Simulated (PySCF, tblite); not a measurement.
# NClO: changes of charge, part 2 of 3

tblite 0.8.0 and PySCF 2.14.0. Atoms count from 0.

### 13 Single point (NClO+ (doublet), O=[N+]Cl): B3LYP-D3(BJ)/ma-def2-TZVP

Geometry: PBE0-D3(BJ)/ma-def2-SVP.

What the job is given:

```
{"job": {"kind": "sp", "xc": "B3LYP", "basis": "ma-def2-TZVP", "d3": "d3bj", "grid": 2}, "charge": 1, "multiplicity": 2}
O     -1.111674    -0.121825     0.385324
N     -0.144862     0.359320     0.088696
Cl     1.306419    -0.246319    -0.525823
```

What it wrote:

```text
final grid: 33952 points
cycle   1  E = -589.7027381522  dE =  2.507e-02  |g| = 3.838e-01  |ddm| = 5.531e-01
cycle   2  E = -589.5370869792  dE =  1.657e-01  |g| = 6.650e-01  |ddm| = 7.334e-01
cycle   3  E = -589.7701358824  dE = -2.330e-01  |g| = 6.559e-02  |ddm| = 5.528e-01
cycle   4  E = -589.7707176280  dE = -5.817e-04  |g| = 5.388e-02  |ddm| = 7.849e-02
cycle   5  E = -589.7715754863  dE = -8.579e-04  |g| = 3.036e-02  |ddm| = 3.963e-02
cycle   6  E = -589.7718936519  dE = -3.182e-04  |g| = 2.236e-03  |ddm| = 1.419e-02
cycle   7  E = -589.7719002760  dE = -6.624e-06  |g| = 1.408e-03  |ddm| = 4.634e-03
cycle   8  E = -589.7719022534  dE = -1.977e-06  |g| = 5.635e-04  |ddm| = 2.551e-03
cycle   9  E = -589.7719026424  dE = -3.891e-07  |g| = 1.687e-04  |ddm| = 1.150e-03
cycle  10  E = -589.7719027242  dE = -8.177e-08  |g| = 6.799e-05  |ddm| = 5.891e-04
cycle  11  E = -589.7719027358  dE = -1.163e-08  |g| = 2.633e-05  |ddm| = 2.247e-04
cycle  12  E = -589.7719027371  dE = -1.328e-09  |g| = 1.104e-05  |ddm| = 6.622e-05
converged SCF energy = -589.7719027371
```

It took 2.5 s on 1 thread of Arm Neoverse V1, shared host.

### 14 Single point (NClO− (doublet)): B3LYP-D3(BJ)/ma-def2-TZVP

Geometry: PBE0-D3(BJ)/ma-def2-SVP, that of another charge or spin state.

What the job is given:

```
{"job": {"kind": "sp", "xc": "B3LYP", "basis": "ma-def2-TZVP", "d3": "d3bj", "grid": 2}, "charge": -1, "multiplicity": 2}
O      0.269949     1.077204     0.409203
N     -0.501658     0.296398     0.155107
Cl     0.256930    -1.376721    -0.588465
```

What it wrote:

```text
final grid: 33952 points
cycle   1  E = -589.6104623896  dE =  5.363e-01  |g| = 9.093e-01  |ddm| = 3.453e+01
cycle   2  E = -586.0005907593  dE =  3.610e+00  |g| = 2.702e+00  |ddm| = 3.458e+01
cycle   3  E = -590.1052816818  dE = -4.105e+00  |g| = 4.756e-01  |ddm| = 1.658e+00
cycle   4  E = -590.1911021346  dE = -8.582e-02  |g| = 2.671e-01  |ddm| = 5.129e-01
cycle   5  E = -590.2261634570  dE = -3.506e-02  |g| = 9.212e-02  |ddm| = 1.939e-01
cycle   6  E = -590.2317064184  dE = -5.543e-03  |g| = 1.094e-02  |ddm| = 1.753e-01
cycle   7  E = -590.2317240374  dE = -1.762e-05  |g| = 1.197e-02  |ddm| = 2.088e-02
cycle   8  E = -590.2317746631  dE = -5.063e-05  |g| = 2.367e-03  |ddm| = 9.678e-03
cycle   9  E = -590.2317773572  dE = -2.694e-06  |g| = 4.014e-04  |ddm| = 3.255e-03
cycle  10  E = -590.2317775272  dE = -1.700e-07  |g| = 2.152e-04  |ddm| = 1.347e-03
cycle  11  E = -590.2317775633  dE = -3.619e-08  |g| = 5.554e-05  |ddm| = 3.322e-04
cycle  12  E = -590.2317775722  dE = -8.811e-09  |g| = 2.039e-05  |ddm| = 2.591e-04
converged SCF energy = -590.2317775722
```

It took 2.6 s on 1 thread of Arm Neoverse V1, shared host.

### 15 Changes of charge: B3LYP-D3(BJ)/ma-def2-TZVP

This step combines the energies above: geometries from PBE0-D3(BJ)/ma-def2-SVP, zero-point and thermal terms from PBE0-D3(BJ)/ma-def2-SVP.

What the job is given:

```
{"job": {"kind": "rx", "dirs": [1, -1], "geom": {"xc": "PBE0", "basis": "ma-def2-SVP", "d3": "d3bj", "grid": 1}, "hess": 1, "level": {"xc": "B3LYP", "basis": "ma-def2-TZVP", "d3": "d3bj"}}, "charge": 0, "multiplicity": 1}
O      0.269949     1.077204     0.409203
N     -0.501658     0.296398     0.155107
Cl     0.256930    -1.376721    -0.588465
```

Output (the driver's rows laid out field by field):

```text
ionisation and electron attachment, B3LYP-D3(BJ)/ma-def2-TZVP // PBE0-D3(BJ)/ma-def2-SVP

row 1
  change                  oxidation
  charge                  1
  multiplicity            2
  vertical_ev             11.352
  vertical_s2             0.767
  formula                 ClNO
  smiles                  O=[N+]Cl
  kept                    yes
  pieces                  1
  point_group             Cs
  adiabatic_electronic_ev 11.0876
  adiabatic_ev            11.092
  free_energy_ev          11.0879
  s2                      0.76
  bonds_moved             1 2 1.982 1.688; 0 1 1.127 1.12
  spin_on                 1 N 0.367; 0 O 0.329; 2 Cl 0.304
  charge_moved            2 Cl 0.695; 0 O 0.195; 1 N 0.109
  vertical_back_ev        10.0989
  relaxation_parent_ev    0.9887
  relaxation_ion_ev       0.2644
  reorganisation_ev       1.2531

row 2
  change                  reduction
  charge                  -1
  multiplicity            2
  vertical_ev             1.4262
  vertical_s2             0.754
  left_out                yes
```

Run time: 51 s. Hardware: 1 thread of Arm Neoverse V1, shared host.

Energy taken up on oxidation, or given off on reduction (eV; adiabatic with zero-point energy):

| change | product | vertical | adiabatic | free energy | reorganisation | ⟨S²⟩ |
| --- | --- | --- | --- | --- | --- | --- |
| oxidation (multiplicity 2) | O=[N+]Cl | 11.35 | 11.09 | 11.09 | 1.25 | 0.76 |
| reduction (multiplicity 2) | – | 1.43 | – | – | – | – |

On oxidation to multiplicity 2 charge changes most on Cl2 (+0.69 e), O0 (+0.20 e), N1 (+0.11 e); the spin sits on N1 (0.37), O0 (0.33), Cl2 (0.30); the bond N1–Cl2 goes from 1.982 to 1.688 Å.

### 16 Single point (NClO): wavefunction

Geometry: PBE0-D3(BJ)/ma-def2-SVP.

What the job is given:

```
{"job": {"kind": "sp", "xc": "CCSD(T)", "basis": "ma-def2-TZVP", "grid": 2}, "charge": 0, "multiplicity": 1}
O      0.269949     1.077204     0.409203
N     -0.501658     0.296398     0.155107
Cl     0.256930    -1.376721    -0.588465
```

With the program's defaults for keys left out, this is: wavefunction single point, frozen core, gas phase.

What it wrote:

```text
final grid: 33952 points
cycle   1  E = -588.6036716407  dE =  3.720e-01  |g| = 8.016e-01  |ddm| = 1.547e+00
cycle   2  E = -588.6571348618  dE = -5.346e-02  |g| = 7.253e-01  |ddm| = 9.483e-01
cycle   3  E = -588.7629342480  dE = -1.058e-01  |g| = 6.657e-02  |ddm| = 4.066e-01
cycle   4  E = -588.7650307973  dE = -2.097e-03  |g| = 3.752e-02  |ddm| = 7.920e-02
cycle   5  E = -588.7659281613  dE = -8.974e-04  |g| = 2.194e-02  |ddm| = 5.324e-02
cycle   6  E = -588.7663998113  dE = -4.717e-04  |g| = 1.046e-02  |ddm| = 4.218e-02
cycle   7  E = -588.7665653589  dE = -1.655e-04  |g| = 3.628e-03  |ddm| = 3.559e-02
cycle   8  E = -588.7665752159  dE = -9.857e-06  |g| = 8.950e-04  |ddm| = 8.335e-03
cycle   9  E = -588.7665757098  dE = -4.939e-07  |g| = 2.867e-04  |ddm| = 1.584e-03
cycle  10  E = -588.7665757670  dE = -5.711e-08  |g| = 1.230e-04  |ddm| = 4.590e-04
cycle  11  E = -588.7665757777  dE = -1.075e-08  |g| = 3.389e-05  |ddm| = 2.365e-04
cycle  12  E = -588.7665757789  dE = -1.161e-09  |g| = 1.002e-05  |ddm| = 6.682e-05
converged SCF energy = -588.7665757789
E(HF, exact integrals) = -588.7667142550
E(MP2) = -589.3968025149
E(CCSD) = -589.4044688089
E(CCSD(T)) = -589.4402903658
T1 diagnostic = 0.0211
```

Wall time 47 s (1 thread of Arm Neoverse V1, shared host); peak memory 0.93 GiB.

### 17 Single point (NClO+ (doublet)): wavefunction

Geometry: PBE0-D3(BJ)/ma-def2-SVP, that of another charge or spin state.

What the job is given:

```
{"job": {"kind": "sp", "xc": "CCSD(T)", "basis": "ma-def2-TZVP", "grid": 2}, "charge": 1, "multiplicity": 2}
O      0.269949     1.077204     0.409203
N     -0.501658     0.296398     0.155107
Cl     0.256930    -1.376721    -0.588465
```

Level: wavefunction single point, frozen core, gas phase.

What it wrote:

```text
final grid: 33952 points
cycle   1  E = -588.3824900098  dE = -4.385e-02  |g| = 1.071e-01  |ddm| = 3.153e-01
cycle   2  E = -588.3883939734  dE = -5.904e-03  |g| = 6.384e-02  |ddm| = 1.079e-01
cycle   3  E = -588.3906007994  dE = -2.207e-03  |g| = 3.840e-02  |ddm| = 4.037e-02
cycle   4  E = -588.3920374966  dE = -1.437e-03  |g| = 2.200e-02  |ddm| = 3.024e-02
cycle   5  E = -588.3934390345  dE = -1.402e-03  |g| = 1.296e-02  |ddm| = 4.610e-02
cycle   6  E = -588.3940918126  dE = -6.528e-04  |g| = 1.045e-02  |ddm| = 2.831e-02
cycle   7  E = -588.3945534428  dE = -4.616e-04  |g| = 9.398e-03  |ddm| = 2.237e-02
cycle   8  E = -588.3951426120  dE = -5.892e-04  |g| = 8.135e-03  |ddm| = 3.222e-02
cycle   9  E = -588.3957430328  dE = -6.004e-04  |g| = 6.806e-03  |ddm| = 3.982e-02
cycle  10  E = -588.3961020653  dE = -3.590e-04  |g| = 5.787e-03  |ddm| = 2.723e-02
cycle  11  E = -588.3964382481  dE = -3.362e-04  |g| = 4.541e-03  |ddm| = 3.090e-02
cycle  12  E = -588.3967076567  dE = -2.694e-04  |g| = 2.492e-03  |ddm| = 3.807e-02
cycle  13  E = -588.3967509203  dE = -4.326e-05  |g| = 1.529e-03  |ddm| = 1.247e-02
cycle  14  E = -588.3967710770  dE = -2.016e-05  |g| = 9.030e-04  |ddm| = 1.699e-02
cycle  15  E = -588.3967713053  dE = -2.283e-07  |g| = 8.059e-04  |ddm| = 6.598e-03
cycle  16  E = -588.3967730247  dE = -1.719e-06  |g| = 4.015e-04  |ddm| = 2.185e-03
cycle  17  E = -588.3967737996  dE = -7.749e-07  |g| = 2.775e-04  |ddm| = 1.571e-03
cycle  18  E = -588.3967741900  dE = -3.904e-07  |g| = 2.402e-04  |ddm| = 7.713e-04
cycle  19  E = -588.3967745996  dE = -4.096e-07  |g| = 2.168e-04  |ddm| = 9.228e-04
cycle  20  E = -588.3967751395  dE = -5.399e-07  |g| = 2.015e-04  |ddm| = 1.348e-03
cycle  21  E = -588.3967759106  dE = -7.711e-07  |g| = 1.756e-04  |ddm| = 2.190e-03
cycle  22  E = -588.3967773212  dE = -1.411e-06  |g| = 1.170e-04  |ddm| = 5.446e-03
cycle  23  E = -588.3967779582  dE = -6.370e-07  |g| = 6.605e-05  |ddm| = 4.784e-03
cycle  24  E = -588.3967780454  dE = -8.720e-08  |g| = 3.919e-05  |ddm| = 1.495e-03
cycle  25  E = -588.3967780707  dE = -2.529e-08  |g| = 2.203e-05  |ddm| = 9.453e-04
cycle  26  E = -588.3967780744  dE = -3.751e-09  |g| = 1.031e-05  |ddm| = 2.868e-04
converged SCF energy = -588.3967780744
E(HF, exact integrals) = -588.3969269203
E(MP2) = -588.9614644638
E(CCSD) = -588.9985490713
E(CCSD(T)) = -589.0301236311
T1 diagnostic = 0.0677
```

Wall time 5 min (1 thread of Arm Neoverse V1, shared host); peak memory 5.3 GiB.

### 18 Single point (NClO): wavefunction

Geometry: PBE0-D3(BJ)/ma-def2-SVP, that of another charge or spin state.

What the job is given:

```
{"job": {"kind": "sp", "xc": "CCSD(T)", "basis": "ma-def2-TZVP", "grid": 2}, "charge": 0, "multiplicity": 1}
O     -1.111674    -0.121825     0.385324
N     -0.144862     0.359320     0.088696
Cl     1.306419    -0.246319    -0.525823
```

With the program's defaults for keys left out, this is: wavefunction single point, frozen core, gas phase.

What it wrote:

```text
final grid: 33952 points
cycle   1  E = -588.6165956428  dE =  7.217e-01  |g| = 7.418e-01  |ddm| = 1.910e+00
cycle   2  E = -588.6678245142  dE = -5.123e-02  |g| = 6.210e-01  |ddm| = 8.147e-01
cycle   3  E = -588.7360173617  dE = -6.819e-02  |g| = 7.087e-02  |ddm| = 3.082e-01
cycle   4  E = -588.7383700877  dE = -2.353e-03  |g| = 3.976e-02  |ddm| = 9.179e-02
cycle   5  E = -588.7394593161  dE = -1.089e-03  |g| = 1.982e-02  |ddm| = 7.585e-02
cycle   6  E = -588.7399409867  dE = -4.817e-04  |g| = 8.975e-03  |ddm| = 5.921e-02
cycle   7  E = -588.7400531546  dE = -1.122e-04  |g| = 2.742e-03  |ddm| = 3.676e-02
cycle   8  E = -588.7400590670  dE = -5.912e-06  |g| = 6.015e-04  |ddm| = 7.892e-03
cycle   9  E = -588.7400593586  dE = -2.916e-07  |g| = 1.939e-04  |ddm| = 1.475e-03
cycle  10  E = -588.7400593956  dE = -3.696e-08  |g| = 6.084e-05  |ddm| = 6.023e-04
cycle  11  E = -588.7400593995  dE = -3.931e-09  |g| = 1.974e-05  |ddm| = 2.217e-04
converged SCF energy = -588.7400593995
E(HF, exact integrals) = -588.7401812086
E(MP2) = -589.3569729207
E(CCSD) = -589.3703287356
E(CCSD(T)) = -589.4028634971
T1 diagnostic = 0.0233
```

Run time: 48 s. Hardware: 1 thread of Arm Neoverse V1, shared host; peak memory 0.96 GiB.

### 19 Single point (NClO+ (doublet), O=[N+]Cl): wavefunction

Geometry: PBE0-D3(BJ)/ma-def2-SVP.

What the job is given:

```
{"job": {"kind": "sp", "xc": "CCSD(T)", "basis": "ma-def2-TZVP", "grid": 2}, "charge": 1, "multiplicity": 2}
O     -1.111674    -0.121825     0.385324
N     -0.144862     0.359320     0.088696
Cl     1.306419    -0.246319    -0.525823
```

With the program's defaults for keys left out, this is: wavefunction single point, frozen core, gas phase.

What it wrote:

```text
final grid: 33952 points
cycle   1  E = -588.3855390541  dE = -4.678e-02  |g| = 1.342e-01  |ddm| = 3.611e-01
cycle   2  E = -588.3932139778  dE = -7.675e-03  |g| = 8.420e-02  |ddm| = 1.206e-01
cycle   3  E = -588.3965176637  dE = -3.304e-03  |g| = 3.255e-02  |ddm| = 5.390e-02
cycle   4  E = -588.3975760409  dE = -1.058e-03  |g| = 1.791e-02  |ddm| = 3.452e-02
cycle   5  E = -588.3981310821  dE = -5.550e-04  |g| = 7.713e-03  |ddm| = 3.328e-02
cycle   6  E = -588.3982496167  dE = -1.185e-04  |g| = 4.799e-03  |ddm| = 1.388e-02
cycle   7  E = -588.3983341262  dE = -8.451e-05  |g| = 3.140e-03  |ddm| = 1.394e-02
cycle   8  E = -588.3983854057  dE = -5.128e-05  |g| = 2.134e-03  |ddm| = 1.146e-02
cycle   9  E = -588.3984099981  dE = -2.459e-05  |g| = 1.738e-03  |ddm| = 6.752e-03
cycle  10  E = -588.3984252187  dE = -1.522e-05  |g| = 1.564e-03  |ddm| = 4.655e-03
cycle  11  E = -588.3984430972  dE = -1.788e-05  |g| = 1.442e-03  |ddm| = 6.015e-03
cycle  12  E = -588.3984596051  dE = -1.651e-05  |g| = 1.395e-03  |ddm| = 5.688e-03
cycle  13  E = -588.3984726588  dE = -1.305e-05  |g| = 1.376e-03  |ddm| = 4.447e-03
cycle  14  E = -588.3984881704  dE = -1.551e-05  |g| = 1.349e-03  |ddm| = 5.328e-03
cycle  15  E = -588.3985216903  dE = -3.352e-05  |g| = 1.299e-03  |ddm| = 1.187e-02
cycle  16  E = -588.3985912957  dE = -6.961e-05  |g| = 1.068e-03  |ddm| = 2.966e-02
cycle  17  E = -588.3986227721  dE = -3.148e-05  |g| = 5.253e-04  |ddm| = 2.099e-02
cycle  18  E = -588.3986307259  dE = -7.954e-06  |g| = 4.544e-04  |ddm| = 1.710e-02
cycle  19  E = -588.3986289953  dE =  1.731e-06  |g| = 4.642e-04  |ddm| = 8.997e-03
cycle  20  E = -588.3986309852  dE = -1.990e-06  |g| = 8.613e-05  |ddm| = 6.888e-03
cycle  21  E = -588.3986310119  dE = -2.668e-08  |g| = 6.675e-05  |ddm| = 2.903e-04
cycle  22  E = -588.3986310305  dE = -1.856e-08  |g| = 2.978e-05  |ddm| = 3.936e-04
cycle  23  E = -588.3986310342  dE = -3.754e-09  |g| = 1.027e-05  |ddm| = 1.677e-04
converged SCF energy = -588.3986310342
E(HF, exact integrals) = -588.3987674138
E(MP2) = -588.9868069002
E(CCSD) = -589.0049009849
E(CCSD(T)) = -589.0374227389
T1 diagnostic = 0.0444
```

Run time: 4.3 min. Hardware: 1 thread of Arm Neoverse V1, shared host; peak memory 5.3 GiB.

### 20 Single point (NClO− (doublet)): wavefunction

Geometry: PBE0-D3(BJ)/ma-def2-SVP, that of another charge or spin state.

What the job is given:

```
{"job": {"kind": "sp", "xc": "CCSD(T)", "basis": "ma-def2-TZVP", "grid": 2}, "charge": -1, "multiplicity": 2}
O      0.269949     1.077204     0.409203
N     -0.501658     0.296398     0.155107
Cl     0.256930    -1.376721    -0.588465
```

With the program's defaults for keys left out, this is: wavefunction single point, frozen core, gas phase.

What it wrote:

```text
final grid: 33952 points
cycle   1  E = -588.7881811999  dE = -5.504e-02  |g| = 2.069e-01  |ddm| = 5.238e-01
cycle   2  E = -588.8079077505  dE = -1.973e-02  |g| = 1.282e-01  |ddm| = 6.086e-01
cycle   3  E = -588.8165559438  dE = -8.648e-03  |g| = 3.475e-02  |ddm| = 1.207e-01
cycle   4  E = -588.8194787998  dE = -2.923e-03  |g| = 1.201e-02  |ddm| = 2.356e-01
cycle   5  E = -588.8196907255  dE = -2.119e-04  |g| = 5.519e-03  |ddm| = 4.048e-02
cycle   6  E = -588.8197556772  dE = -6.495e-05  |g| = 2.779e-03  |ddm| = 1.740e-02
cycle   7  E = -588.8197718196  dE = -1.614e-05  |g| = 1.758e-03  |ddm| = 5.575e-03
cycle   8  E = -588.8197804555  dE = -8.636e-06  |g| = 1.138e-03  |ddm| = 4.260e-03
cycle   9  E = -588.8197835339  dE = -3.078e-06  |g| = 4.078e-04  |ddm| = 2.876e-03
cycle  10  E = -588.8197839957  dE = -4.618e-07  |g| = 1.933e-04  |ddm| = 1.107e-03
cycle  11  E = -588.8197840758  dE = -8.004e-08  |g| = 9.893e-05  |ddm| = 4.962e-04
cycle  12  E = -588.8197840968  dE = -2.102e-08  |g| = 5.056e-05  |ddm| = 2.452e-04
cycle  13  E = -588.8197841043  dE = -7.504e-09  |g| = 2.373e-05  |ddm| = 1.380e-04
converged SCF energy = -588.8197841043
E(HF, exact integrals) = -588.8199365787
E(MP2) = -589.4308635351
E(CCSD) = -589.4468309141
E(CCSD(T)) = -589.4766333534
T1 diagnostic = 0.0271
```

Run time: 4.8 min. Hardware: 1 thread of Arm Neoverse V1, shared host; peak memory 5.3 GiB.

### 21 Changes of charge: CCSD(T)/ma-def2-TZVP

This step combines the energies above: geometries from PBE0-D3(BJ)/ma-def2-SVP, zero-point and thermal terms from PBE0-D3(BJ)/ma-def2-SVP.

What the job is given:

```
{"job": {"kind": "rx", "dirs": [1, -1], "geom": {"xc": "PBE0", "basis": "ma-def2-SVP", "d3": "d3bj", "grid": 1}, "hess": 1, "level": {"xc": "CCSD(T)", "basis": "ma-def2-TZVP"}}, "charge": 0, "multiplicity": 1}
O      0.269949     1.077204     0.409203
N     -0.501658     0.296398     0.155107
Cl     0.256930    -1.376721    -0.588465
```

Output (the driver's rows laid out field by field):

```text
ionisation and electron attachment, CCSD(T)/ma-def2-TZVP // PBE0-D3(BJ)/ma-def2-SVP

row 1
  change                  oxidation
  charge                  1
  multiplicity            2
  vertical_ev             11.1612
  vertical_s2             1.005
  formula                 ClNO
  smiles                  O=[N+]Cl
  kept                    yes
  pieces                  1
  point_group             Cs
  adiabatic_electronic_ev 10.9626
  adiabatic_ev            10.967
  free_energy_ev          10.9629
  s2                      0.835
  bonds_moved             1 2 1.982 1.688; 0 1 1.127 1.12
  spin_on                 0 O 0.597; 2 Cl 0.226; 1 N 0.177
  charge_moved            2 Cl 0.717; 0 O 0.239
  vertical_back_ev        9.9441
  relaxation_parent_ev    1.0184
  relaxation_ion_ev       0.1986
  reorganisation_ev       1.217

row 2
  change                  reduction
  charge                  -1
  multiplicity            2
  vertical_ev             0.9889
  vertical_s2             0.766
  left_out                yes
```

Wall time 16 min (1 thread of Arm Neoverse V1, shared host); peak memory 5.3 GiB.

Energy taken up on oxidation, or given off on reduction (eV; adiabatic with zero-point energy):

| change | product | vertical | adiabatic | free energy | reorganisation | ⟨S²⟩ |
| --- | --- | --- | --- | --- | --- | --- |
| oxidation (multiplicity 2) | O=[N+]Cl | 11.16 | 10.97 | 10.96 | 1.22 | 0.83 |
| reduction (multiplicity 2) | – | 0.99 | – | – | – | – |

On oxidation to multiplicity 2 charge changes most on Cl2 (+0.72 e), O0 (+0.24 e); the spin sits on O0 (0.60), Cl2 (0.23), N1 (0.18); the bond N1–Cl2 goes from 1.982 to 1.688 Å.

### 22 Single point (NClO): wavefunction

Geometry: PBE0-D3(BJ)/ma-def2-SVP.

What the job is given:

```
{"job": {"kind": "sp", "xc": "MP2", "basis": "ma-def2-TZVP", "grid": 2}, "charge": 0, "multiplicity": 1}
O      0.269949     1.077204     0.409203
N     -0.501658     0.296398     0.155107
Cl     0.256930    -1.376721    -0.588465
```

Method: wavefunction single point, frozen core, gas phase.

What it wrote:

```text
final grid: 33952 points
cycle   1  E = -588.6036716407  dE =  3.720e-01  |g| = 8.016e-01  |ddm| = 1.547e+00
cycle   2  E = -588.6571348618  dE = -5.346e-02  |g| = 7.253e-01  |ddm| = 9.483e-01
cycle   3  E = -588.7629342480  dE = -1.058e-01  |g| = 6.657e-02  |ddm| = 4.066e-01
cycle   4  E = -588.7650307973  dE = -2.097e-03  |g| = 3.752e-02  |ddm| = 7.920e-02
cycle   5  E = -588.7659281613  dE = -8.974e-04  |g| = 2.194e-02  |ddm| = 5.324e-02
cycle   6  E = -588.7663998113  dE = -4.717e-04  |g| = 1.046e-02  |ddm| = 4.218e-02
cycle   7  E = -588.7665653589  dE = -1.655e-04  |g| = 3.628e-03  |ddm| = 3.559e-02
cycle   8  E = -588.7665752159  dE = -9.857e-06  |g| = 8.950e-04  |ddm| = 8.335e-03
cycle   9  E = -588.7665757098  dE = -4.939e-07  |g| = 2.867e-04  |ddm| = 1.584e-03
cycle  10  E = -588.7665757670  dE = -5.711e-08  |g| = 1.230e-04  |ddm| = 4.590e-04
cycle  11  E = -588.7665757777  dE = -1.075e-08  |g| = 3.389e-05  |ddm| = 2.365e-04
cycle  12  E = -588.7665757789  dE = -1.161e-09  |g| = 1.002e-05  |ddm| = 6.682e-05
converged SCF energy = -588.7665757789
E(HF, exact integrals) = -588.7667142550
E(MP2) = -589.3968022152
```

Run time: 2.2 s. Hardware: 1 thread of Arm Neoverse V1, shared host; peak memory 0.49 GiB.

### 23 Single point (NClO+ (doublet)): wavefunction

Geometry: PBE0-D3(BJ)/ma-def2-SVP, that of another charge or spin state.

What the job is given:

```
{"job": {"kind": "sp", "xc": "MP2", "basis": "ma-def2-TZVP", "grid": 2}, "charge": 1, "multiplicity": 2}
O      0.269949     1.077204     0.409203
N     -0.501658     0.296398     0.155107
Cl     0.256930    -1.376721    -0.588465
```

Method: wavefunction single point, frozen core, gas phase.

What it wrote:

```text
final grid: 33952 points
cycle   1  E = -588.3824900098  dE = -4.385e-02  |g| = 1.071e-01  |ddm| = 3.153e-01
cycle   2  E = -588.3883939734  dE = -5.904e-03  |g| = 6.384e-02  |ddm| = 1.079e-01
cycle   3  E = -588.3906007994  dE = -2.207e-03  |g| = 3.840e-02  |ddm| = 4.037e-02
cycle   4  E = -588.3920374966  dE = -1.437e-03  |g| = 2.200e-02  |ddm| = 3.024e-02
cycle   5  E = -588.3934390345  dE = -1.402e-03  |g| = 1.296e-02  |ddm| = 4.610e-02
cycle   6  E = -588.3940918126  dE = -6.528e-04  |g| = 1.045e-02  |ddm| = 2.831e-02
cycle   7  E = -588.3945534428  dE = -4.616e-04  |g| = 9.398e-03  |ddm| = 2.237e-02
cycle   8  E = -588.3951426120  dE = -5.892e-04  |g| = 8.135e-03  |ddm| = 3.222e-02
cycle   9  E = -588.3957430328  dE = -6.004e-04  |g| = 6.806e-03  |ddm| = 3.982e-02
cycle  10  E = -588.3961020653  dE = -3.590e-04  |g| = 5.787e-03  |ddm| = 2.723e-02
cycle  11  E = -588.3964382481  dE = -3.362e-04  |g| = 4.541e-03  |ddm| = 3.090e-02
cycle  12  E = -588.3967076567  dE = -2.694e-04  |g| = 2.492e-03  |ddm| = 3.807e-02
cycle  13  E = -588.3967509203  dE = -4.326e-05  |g| = 1.529e-03  |ddm| = 1.247e-02
cycle  14  E = -588.3967710770  dE = -2.016e-05  |g| = 9.030e-04  |ddm| = 1.699e-02
cycle  15  E = -588.3967713053  dE = -2.283e-07  |g| = 8.059e-04  |ddm| = 6.598e-03
cycle  16  E = -588.3967730247  dE = -1.719e-06  |g| = 4.015e-04  |ddm| = 2.185e-03
cycle  17  E = -588.3967737996  dE = -7.749e-07  |g| = 2.775e-04  |ddm| = 1.571e-03
cycle  18  E = -588.3967741900  dE = -3.904e-07  |g| = 2.402e-04  |ddm| = 7.713e-04
cycle  19  E = -588.3967745996  dE = -4.096e-07  |g| = 2.168e-04  |ddm| = 9.228e-04
cycle  20  E = -588.3967751395  dE = -5.399e-07  |g| = 2.015e-04  |ddm| = 1.348e-03
cycle  21  E = -588.3967759106  dE = -7.711e-07  |g| = 1.756e-04  |ddm| = 2.190e-03
cycle  22  E = -588.3967773212  dE = -1.411e-06  |g| = 1.170e-04  |ddm| = 5.446e-03
cycle  23  E = -588.3967779582  dE = -6.370e-07  |g| = 6.605e-05  |ddm| = 4.784e-03
cycle  24  E = -588.3967780454  dE = -8.720e-08  |g| = 3.919e-05  |ddm| = 1.495e-03
cycle  25  E = -588.3967780707  dE = -2.529e-08  |g| = 2.203e-05  |ddm| = 9.453e-04
cycle  26  E = -588.3967780744  dE = -3.751e-09  |g| = 1.031e-05  |ddm| = 2.868e-04
converged SCF energy = -588.3967780744
E(HF, exact integrals) = -588.3969269203
E(MP2) = -588.9614639554
```

It took 4.3 s on 1 thread of Arm Neoverse V1, shared host; peak memory 0.49 GiB.

(Continued in part 3 of 3.)
